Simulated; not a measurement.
## B₂W: from a trial structure to a relaxed crystal

Theory: DFT PBE, scalar-relativistic, plane waves, PAW. Cutoff 420 eV, Γ-centred k mesh, Gaussian smearing, no spin polarisation in the final step.

B₂W was placed on the rutile structure type (P4_2/mnm, No. 136), with W in place of Ti, B in place of O, at a guessed volume.

```
CELL_PARAMETERS angstrom
4.44856 0.00000 0.00000
0.00000 4.44856 0.00000
0.00000 0.00000 2.86532
ATOMIC_POSITIONS crystal
B 0.30600 0.30600 0.00000
B 0.19400 0.80600 0.50000
B 0.69400 0.69400 0.00000
B 0.80600 0.19400 0.50000
W 0.00000 0.00000 0.00000
W 0.50000 0.50000 0.50000
```

Steps on the 4×4×6 mesh (6 atoms). 11 of 13 steps are shown, and the free energy counts from the last. Trial steps that were taken back and renewals of the plane-wave basis can be among the rows.

```csv
step,ΔF (meV/atom),V (Å³/atom),P (GPa),largest force component (eV/Å)
1,1443.9,9.45,124.50,1.962
2,713.3,10.61,70.97,1.078
3,257.1,12.06,30.18,0.432
4,93.4,13.48,6.77,0.154
5,56.2,14.19,-1.86,0.107
6,47.6,14.18,-2.11,0.127
8,35.9,13.99,0.03,0.101
9,35.4,13.96,0.03,0.000
10,3.7,13.96,2.42,0.002
11,0.3,14.17,0.32,0.001
13,0.0,14.21,0.00,0.006
```

Steps on the 8×8×14 mesh (6 atoms). 8 of 9 steps are shown, and the free energy counts from the last.

```tsv
step	ΔF (meV/atom)	V (Å³/atom)	P (GPa)	largest force component (eV/Å)
1	169.4	14.21	0.24	0.096
2	137.3	14.10	1.28	0.333
3	52.8	14.00	2.10	0.151
4	2.4	14.14	1.67	0.120
5	3.1	14.48	-2.39	0.038
6	1.3	14.27	-0.04	0.004
7	0.0	14.27	0.03	0.005
9	0.0	14.28	-0.01	0.000
```

A final relaxation ran on a 8×8×14 mesh. The relaxed crystal, P4_2/mnm (No. 136):

Space group P4_2/mnm (No. 136). a = 5.860 Å, b = 5.860 Å, c = 2.495 Å, α = 90.00°, β = 90.00°, γ = 90.00°
```json
{"atom": "B", "site": "4f", "symmetry": "m.2m", "x": "0.2690", "y": "0.2690", "z": "0.0000"}
{"atom": "W", "site": "2a", "symmetry": "m.mm", "x": "0.0000", "y": "0.0000", "z": "0.0000"}
```

For B₂W, the volume per atom is 14.28 Å³, the density is 7.97 g/cm³ and the energy over the elements is 1.41 eV/atom. The gap on the 8×8×14 mesh is 0 eV (a metal).

Formation energies are uncorrected and refer to the elements' standard structures at the same level.

The final run used a 8×8×14 mesh on its 6-atom cell and 0.10 eV smearing. For metals, differences of a few meV/atom aren't resolved. Spin–orbit coupling is left out.

A later test with randomly moved atoms lowered the energy by 1488 meV/atom on a coarse mesh, so it isn't stable against such moves and is likely a saddle point held by symmetry.

Cost: 6 runs of about 12 core-minutes in all, on Intel Xeon Platinum 8488C (Sapphire Rapids) (shared hosts).